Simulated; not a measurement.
The molecule N$_{2}$, closed-shell singlet (the spin of the measured ground state).

D_e counts from the fitted minimum to each atom's lowest state at the same level, without counterpoise. The singlet is restricted.

Correlated levels freeze the cores. CBS(a, b) extrapolates the correlation energy as X⁻³ and adds the Hartree–Fock energy of set b.

Programs: an electronic-structure code with Gaussian orbitals. Each number belongs to the level named beside it.

The comparison value is 228.42 kcal/mol (measured D0 [from 0 K enthalpies of formation in NIST CCCBDB] plus the zero-point energy at CCSD(T)/CBS(aug-cc-pVQZ, aug-cc-pV5Z); spin–orbit terms not removed).

Q: Order these levels by the size of their error in the bond energy D_e, smallest first: SVWN5/def2-TZVPP, B3LYP/def2-TZVPP, BHLYP/def2-TZVPP, PBE/def2-TZVPP, r2SCAN/def2-TZVPP. Give each level's value less the comparison value.

A: B3LYP/def2-TZVPP (0.82 kcal/mol), r2SCAN/def2-TZVPP (-8.72 kcal/mol), PBE/def2-TZVPP (14.88 kcal/mol), BHLYP/def2-TZVPP (-20.75 kcal/mol), SVWN5/def2-TZVPP (38.36 kcal/mol)
